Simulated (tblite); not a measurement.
# GFN1-xTB (GBSA dmso, solution state bar1mol) run of C3H7O− (SMILES CCC[O-])

Aim: the adiabatic singlet–triplet gap of C3H7O− at GFN1-xTB (GBSA dmso, solution state bar1mol), from 2 runs. Input form: a Python script.

The results are computed with tblite 0.8.0.

5 further runs of the same task are left out: 1 that didn't finish, 4 set aside as unsound or not needed.

### 1 Starting point

C3H7O− has 11 atoms, charge -1, and is taken as a singlet. SMILES: `CCC[O-]`. The shape is that of a GFN2-xTB optimisation. This is one conformer, not always the lowest. The run starts from this shape.

Bond lengths: C1–C2 1.521 Å, C2–C3 1.580 Å, C3–O4 1.296 Å, C1–H5 1.091 Å, C1–H6 1.095 Å, C1–H7 1.090 Å, C2–H8 1.094 Å, C2–H9 1.094 Å, C3–H10 1.161 Å, C3–H11 1.159 Å. Some angles: C1–C2–C3 113.4°, C2–C3–O4 115.5°, C1–C2–H8 110.0°, C1–C2–H9 110.0°, C3–C2–H8 107.8°, C3–C2–H9 107.8°, C2–C1–H5 110.2°, C2–C1–H6 111.9°, C2–C1–H7 110.2°, C2–C3–H10 104.0°.

### 2 A structure relaxation at GFN1-xTB (GBSA dmso, solution state bar1mol)

The input, geom.xyz:

```xyz
11

C     -0.979370     0.831570    -0.195920
C     -0.092760    -0.101500     0.615160
C      1.057080    -0.770950    -0.236770
O      1.831030    -1.583080     0.412870
H     -1.452790     0.285440    -1.012740
H     -1.766500     1.281190     0.417510
H     -0.383390     1.634310    -0.630950
H     -0.694070    -0.903420     1.053370
H      0.375450     0.447090     1.437520
H      1.604220     0.128710    -0.725700
H      0.501120    -1.249350    -1.134360
```

The input, script.py:

```python
"""GFN1-xTB geometry optimisation"""
import json
import numpy as np
from tblite.interface import Calculator
from tblite.interface import symbols_to_numbers
from scipy.optimize import minimize

symbols = list(map(str, np.loadtxt("geom.xyz", skiprows=2, usecols=0, dtype=str, ndmin=1)))
numbers = np.array(symbols_to_numbers(symbols))
positions = np.loadtxt("geom.xyz", skiprows=2, usecols=(1, 2, 3), ndmin=2) / 0.52917721

tb = Calculator("GFN1-xTB", numbers, positions, charge=-1, uhf=0)
tb.set("verbosity", 0)
tb.add("spin-polarization", 1.0)
tb.add("gbsa-solvation", "dmso", "bar1mol")
last, frames, energies, grads = [None], [], [], []

def fun(x):
    tb.update(x.reshape(-1, 3))
    last[0] = tb.singlepoint(last[0])
    return float(last[0].get('energy')), last[0].get('gradient').ravel()

def show(x):
    e, g = fun(x)
    frames.append(x.reshape(-1, 3).tolist())
    energies.append(e)
    grads.append(g.reshape(-1, 3).tolist())
    print(f"{len(energies) - 1:4d} {e:16.9f} {np.abs(g).max():12.3e} {np.linalg.norm(g):12.3e}")

print("step      energy/Eh       max grad     grad norm")
show(positions.ravel())
opt = minimize(fun, positions.ravel(), jac=True, method="CG", callback=show, options={"gtol": 0.001, "maxiter": 500})
print("converged:", opt.success, "-", opt.message)
fun(opt.x)
res = last[0]
final = opt.x.reshape(-1, 3)
print("final geometry (angstrom)")
for s, p in zip(symbols, final * 0.529177210903):
    print(f"{s:<2} {p[0]:12.6f} {p[1]:12.6f} {p[2]:12.6f}")
print(f"E(total): {res.get('energy') * 627.5095:.8f} kcal/mol")
eps = np.atleast_2d(res.get("orbital-energies")) * 27.211386
occ = np.atleast_2d(res.get("orbital-occupations"))
filled = occ.sum(axis=0) if eps.shape[0] == 1 else occ[0]
homo = np.nonzero(filled > 0.5)[0].max()
print("  MO   occupation   energy/eV")
for i in range(max(0, homo - 4), min(eps.shape[1], homo + 5)):
    print(f"{i + 1:4d} {filled[i]:10.4f} {eps[0, i]:12.4f}")
mu = res.get("dipole") * 2.541746
print(f"dipole: {np.linalg.norm(mu):.4f} D, components " + " ".join(f"{c:.4f}" for c in mu))
q = res.get("charges")
print("Charges:", " ".join(f"{s}{i + 1}={c:+.4f}" for i, (s, c) in enumerate(zip(symbols, q))))
out = {k: np.asarray(res.get(k)).tolist() for k in ("energy", "gradient", "charges", "dipole", "orbital-energies", "orbital-occupations")}
out.update(symbols=symbols, positions=(positions * 0.529177210903).tolist(), final=final.tolist(), frames=frames, step_energies=energies, grads=grads, success=bool(opt.success))
json.dump(out, open("results.json", "w"))
```

Run with:

```
$ python script.py
```

Standard output:

```text
step      energy/Eh       max grad     grad norm
   0    -15.109986499    3.477e-02    6.239e-02
   1    -15.112230235    9.418e-03    1.380e-02
   2    -15.112402753    2.134e-03    4.673e-03
   3    -15.112431528    1.039e-03    2.584e-03
   4    -15.112451424    8.527e-04    1.394e-03
converged: True - Optimization terminated successfully.
final geometry (angstrom)
C     -0.978358     0.831390    -0.199083
C     -0.090075    -0.104687     0.618690
C      1.045425    -0.753186    -0.262675
O      1.839077    -1.594672     0.431293
H     -1.458102     0.286390    -1.014818
H     -1.761329     1.277611     0.416558
H     -0.385104     1.639864    -0.631525
H     -0.694484    -0.906565     1.056054
H      0.377474     0.447073     1.441242
H      1.597109     0.118146    -0.726226
H      0.508385    -1.241352    -1.129520
E(total): -9483.20683692 kcal/mol
  MO   occupation   energy/eV
   9     1.0000     -12.3586
  10     1.0000     -12.2485
  11     1.0000     -11.6557
  12     1.0000      -8.8765
  13     1.0000      -8.8241
  14     0.0000      -3.0659
  15     0.0000      -2.2862
  16     0.0000      -1.8510
  17     0.0000      -1.7715
dipole: 11.6325 D, components -8.5739 7.5190 -2.2951
Charges: C1=-0.0910 C2=-0.0810 C3=+0.2362 O4=-0.9370 H5=+0.0152 H6=+0.0153 H7=+0.0153 H8=-0.0058 H9=-0.0058 H10=-0.0808 H11=-0.0807
```

Wall time 0.78 s (1 thread of Arm Neoverse N1, shared host).

The path in brief:

```
step  energy from the first frame kept (eV)  largest force (eV/Å)
   0                                 0.0000                2.4437
   1                                -0.0611                0.5397
   2                                -0.0657                0.1490
   3                                -0.0665                0.0621
   4                                -0.0671                0.0455
```

After the run. Bond lengths: C1–C2 1.528 Å, C2–C3 1.577 Å, C3–O4 1.349 Å, C1–H5 1.092 Å, C1–H6 1.091 Å, C1–H7 1.092 Å, C2–H8 1.095 Å, C2–H9 1.095 Å, C3–H10 1.131 Å, C3–H11 1.131 Å. Some angles: C1–C2–C3 111.8°, C2–C3–O4 113.1°, C1–C2–H8 110.0°, C1–C2–H9 110.0°, C3–C2–H8 108.6°, C3–C2–H9 108.6°, C2–C1–H5 110.5°, C2–C1–H6 111.4°, C2–C1–H7 110.5°, C2–C3–H10 105.3°.

### 3 The triplet

The input, molecule.xyz:

```xyz
11

C     -0.979370     0.831570    -0.195920
C     -0.092760    -0.101500     0.615160
C      1.057080    -0.770950    -0.236770
O      1.831030    -1.583080     0.412870
H     -1.452790     0.285440    -1.012740
H     -1.766500     1.281190     0.417510
H     -0.383390     1.634310    -0.630950
H     -0.694070    -0.903420     1.053370
H      0.375450     0.447090     1.437520
H      1.604220     0.128710    -0.725700
H      0.501120    -1.249350    -1.134360
```

The input, xtb_job.py:

```python
import json
import numpy as np
from tblite.interface import Calculator
from tblite.interface import symbols_to_numbers
from scipy.optimize import minimize

symbols = list(map(str, np.loadtxt("molecule.xyz", skiprows=2, usecols=0, dtype=str, ndmin=1)))
numbers = np.array(symbols_to_numbers(symbols))
positions = np.loadtxt("molecule.xyz", skiprows=2, usecols=(1, 2, 3), ndmin=2) / 0.52917721

tb = Calculator("GFN1-xTB", numbers, positions, charge=-1, uhf=2)
tb.set("verbosity", 0)
tb.add("spin-polarization", 1.0)
tb.add("gbsa-solvation", "dmso", "bar1mol")
last, frames, energies, grads = [None], [], [], []

def fun(x):
    tb.update(x.reshape(-1, 3))
    last[0] = tb.singlepoint(last[0])
    return float(last[0].get('energy')), last[0].get('gradient').ravel()

def show(x):
    e, g = fun(x)
    frames.append(x.reshape(-1, 3).tolist())
    energies.append(e)
    grads.append(g.reshape(-1, 3).tolist())
    print(f"{len(energies) - 1:4d} {e:16.9f} {np.abs(g).max():12.3e} {np.linalg.norm(g):12.3e}")

print("step      energy/Eh       max grad     grad norm")
show(positions.ravel())
opt = minimize(fun, positions.ravel(), jac=True, method="CG", callback=show, options={"gtol": 0.001, "maxiter": 500})
print("converged:", opt.success, "-", opt.message)
fun(opt.x)
wfn = last[0]
final = opt.x.reshape(-1, 3)
print("final geometry (angstrom)")
for s, p in zip(symbols, final * 0.529177210903):
    print(f"{s:<2} {p[0]:12.6f} {p[1]:12.6f} {p[2]:12.6f}")
print(f"Energy: {wfn.get('energy') * 2625.4996:.8f} kJ/mol")
eps = np.atleast_2d(wfn.get("orbital-energies")) * 27.211386
occ = np.atleast_2d(wfn.get("orbital-occupations"))
filled = occ.sum(axis=0) if eps.shape[0] == 1 else occ[0]
homo = np.nonzero(filled > 0.5)[0].max()
print("  MO   occupation   energy/eV")
for i in range(max(0, homo - 4), min(eps.shape[1], homo + 5)):
    print(f"{i + 1:4d} {filled[i]:10.4f} {eps[0, i]:12.4f}")
mu = wfn.get("dipole") * 2.541746
print(f"|mu|: {np.linalg.norm(mu):.4f} D, components " + " ".join(f"{c:.4f}" for c in mu))
q = wfn.get("charges")
print("Charges:", " ".join(f"{s}{i + 1}={c:+.4f}" for i, (s, c) in enumerate(zip(symbols, q))))
out = {k: np.asarray(wfn.get(k)).tolist() for k in ("energy", "gradient", "charges", "dipole", "orbital-energies", "orbital-occupations")}
out.update(symbols=symbols, positions=(positions * 0.529177210903).tolist(), final=final.tolist(), frames=frames, step_energies=energies, grads=grads, success=bool(opt.success))
json.dump(out, open("results.json", "w"))
```

Run with:

```
$ python xtb_job.py
```

Standard output:

```text
step      energy/Eh       max grad     grad norm
   0    -14.852709806    2.112e-02    4.654e-02
   1    -14.856240004    2.332e-02    4.444e-02
   2    -14.859033136    2.237e-02    3.638e-02
   3    -14.860444304    6.287e-03    1.524e-02
   4    -14.860826728    3.984e-03    1.031e-02
   5    -14.861007270    4.327e-03    6.937e-03
   6    -14.861069197    2.266e-03    6.061e-03
   7    -14.861183183    3.130e-03    5.886e-03
   8    -14.861276227    6.213e-03    1.053e-02
   9    -14.909226362    6.922e-02    1.640e-01
  10    -14.909288378    7.075e-02    1.648e-01
  11    -14.932445058    4.835e-02    8.075e-02
  12    -14.941276363    2.849e-02    6.509e-02
  13    -14.948453556    2.475e-02    4.843e-02
  14    -14.951443849    1.383e-02    3.279e-02
  15    -14.953795455    1.466e-02    2.747e-02
  16    -14.955014815    8.277e-03    1.831e-02
  17    -14.955374950    5.016e-03    1.135e-02
  18    -14.955805296    7.535e-03    1.429e-02
  19    -14.956360853    6.750e-03    1.427e-02
  20    -14.956767392    7.638e-03    1.580e-02
  21    -14.957130808    6.178e-03    1.327e-02
  22    -14.957516255    8.504e-03    1.514e-02
  23    -14.957971493    8.462e-03    1.455e-02
  24    -14.958300422    4.083e-03    1.127e-02
  25    -14.958571889    6.485e-03    1.342e-02
  26    -14.958885420    2.820e-03    8.556e-03
[... 82 lines of this table left out ...]
 109    -14.968452557    1.275e-03    3.044e-03
 110    -14.968482374    1.320e-03    3.270e-03
 111    -14.968500449    1.555e-03    3.595e-03
 112    -14.968536248    2.625e-03    6.104e-03
 113    -14.968594583    2.770e-03    6.049e-03
 114    -14.968638731    2.334e-03    5.174e-03
 115    -14.968674037    1.702e-03    4.258e-03
 116    -14.968695543    1.614e-03    3.829e-03
 117    -14.968717444    1.326e-03    3.231e-03
 118    -14.968732448    1.619e-03    3.122e-03
 119    -14.968743406    1.492e-03    2.471e-03
 120    -14.968755316    1.072e-03    2.581e-03
 121    -14.968761645    8.779e-04    1.796e-03
converged: True - Optimization terminated successfully.
final geometry (angstrom)
C     -0.856395     0.888765    -0.234626
C     -0.041377    -0.035596     0.697227
C      1.334128    -0.354194     0.139218
O      1.459743    -1.247932    -0.845484
H     -0.955670     0.434963    -1.223703
H     -1.854692     1.062392     0.167628
H     -0.353462     1.850822    -0.345520
H     -0.595572    -0.971564     0.832680
H      0.056735     0.446953     1.674889
H      2.038155     0.496031     0.149477
H     -0.231573    -2.570629    -1.011795
Energy: -39300.47771209 kJ/mol
  MO   occupation   energy/eV
  10     1.0000     -12.3827
  11     1.0000     -12.1069
  12     1.0000     -11.5522
  13     1.0000      -9.7815
  14     1.0000      -6.7925
  15     0.0000      -2.9604
  16     0.0000      -2.5703
  17     0.0000      -2.2060
  18     0.0000      -1.7426
|mu|: 9.4698 D, components -5.5770 6.6789 3.7370
Charges: C1=-0.0837 C2=-0.0608 C3=+0.0827 O4=-0.7460 H5=+0.0143 H6=+0.0108 H7=+0.0085 H8=-0.0037 H9=-0.0088 H10=-0.0634 H11=-0.1499
```

It took 2.6 s on 1 thread of Arm Neoverse N1, shared host.

Step by step:

```
step  energy from the first frame kept (eV)  largest force (eV/Å)
   0                                 0.0000                1.6427
   5                                -0.2258                0.2352
  10                                -1.5396                4.0563
  15                                -2.7507                0.9336
  20                                -2.8316                0.5910
  25                                -2.8807                0.3604
  30                                -2.9384                0.7646
  35                                -2.9809                0.1744
  40                                -2.9971                0.1372
  45                                -3.0020                0.1031
  50                                -3.0062                0.0875
  55                                -3.0154                0.2471
  60                                -3.0314                0.1885
  65                                -3.0549                0.4109
  70                                -3.0955                0.3856
  75                                -3.1104                0.1687
  80                                -3.1162                0.1325
  85                                -3.1212                0.0821
  90                                -3.1251                0.1304
  95                                -3.1362                0.1849
 100                                -3.1433                0.1130
 105                                -3.1474                0.1388
 110                                -3.1503                0.0975
 115                                -3.1555                0.1234
 120                                -3.1578                0.0760
 121                                -3.1579                0.0473
```

After the run. Bond lengths: C1–C2 1.545 Å, C2–C3 1.518 Å, C3–O4 1.336 Å, C1–H5 1.093 Å, C1–H6 1.090 Å, C1–H7 1.091 Å, C2–H8 1.096 Å, C2–H9 1.095 Å, C3–H10 1.104 Å. Some angles: C1–C2–C3 112.4°, C2–C3–O4 119.8°, C1–C2–H8 108.6°, C1–C2–H9 108.8°, C3–C2–H8 108.9°, C3–C2–H9 109.9°, C2–C1–H5 110.2°, C2–C1–H6 110.8°, C2–C1–H7 110.2°, C2–C3–H10 114.4°.

### 4 Summary of results

At GFN1-xTB (GBSA dmso, solution state bar1mol):

| quantity | value |
| --- | --- |
| singlet: total energy at the end | -15.11245 Eh |
| singlet: HOMO energy | -8.82 eV |
| singlet: LUMO energy | -3.07 eV |
| singlet: HOMO–LUMO gap | 5.76 eV |
| triplet: total energy at the end | -14.96876 Eh |
| triplet: HOMO energy (as the program lists it) | -6.79 eV |
| triplet: LUMO energy (as the program lists it) | -2.96 eV |
| adiabatic energy of the triplet above the singlet (no zero-point term) | 3.910 eV |

The adiabatic energy of the triplet above the singlet (no zero-point term) is 3.91 eV (90 kcal/mol). The second species lost a bond as it relaxed, so this leads to another structure. The optimisation (singlet) took 4 steps and changed the energy by -0.067 eV. Mulliken charges (singlet) run from -0.94 on O4 to +0.24 on C3. The optimisation (triplet) took 121 steps and changed the energy by -3.158 eV. Bonds broke or formed on the way.
